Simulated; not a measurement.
Task: Name a neutral molecule of C, N, S and H with HOMO–LUMO gap (PBE/def2-TZVPP) between 4.50 and 4.80 eV and HOMO energy (PBE/def2-TZVPP) between -6.05 and -5.75 eV (PBE0-D4/def2-TZVP geometry).

Result: `CN=C=S` (4.73 eV, -5.88 eV). Other molecules can fit too; these were computed, each in one conformer that needn't be the lowest.

Wall time of a run on this molecule: PBE0-D4/def2-TZVP vibrational analysis, 75 s. It ran on 2 threads of AMD EPYC 7R13. Shared host; development build.
